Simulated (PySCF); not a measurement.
**Substituent effects on chemical shifts**

Parent skeleton `[CH4:1]`; one hydrogen on atom 1 is replaced by X. Hydrogens on one atom are averaged.

[PySCF: GFN2-xTB structure; NMR shieldings at PBE0/pcSseg-1/GIAO; averaged over atoms made equivalent by symmetry, fast rotation or ring inversion; gas phase; non-relativistic; a single conformation]

δ = σ(ref) − σ, references computed at the same level: TMS for ¹³C (σ = 186.93 ppm) and ¹H (σ = 31.72 ppm).

Parent (X = H): C1 -5.5, H(C1) 0.24 ppm. Effects are Δδ = δ(X) − δ(H), positive for deshielding.

(1) Order these by the shift of H(C1), most shielded first.
A. X = SCF3
B. X = SO2CF3
C. X = ethynyl
D. X = CH2SiH3
E. X = N-pyrrolidinyl
F. X = Cl

(2) Order these by the shift of C1, most shielded first.
A. X = SCF3
B. X = NHCHO
C. X = SO3H
D. X = Cl
E. X = SO2CF3
F. X = OCF3

Answers

(1) D (+0.94 ppm), C (+1.72 ppm), E (+2.08 ppm), A (+2.30 ppm), B (+2.63 ppm), F (+2.88 ppm).

(2) A (+23.6 ppm), B (+29.7 ppm), D (+36.8 ppm), E (+47.6 ppm), C (+50.9 ppm), F (+61.6 ppm).

Run times: 10 timed runs behind this (PBE0/pcSseg-1 NMR shielding; inputs of 5 to 17 atoms) took 1 to 25 s of wall time each (median 7.2 s), on one thread of Intel Xeon Platinum 8259CL (where recorded). Some hosts were shared, so the times are rough.
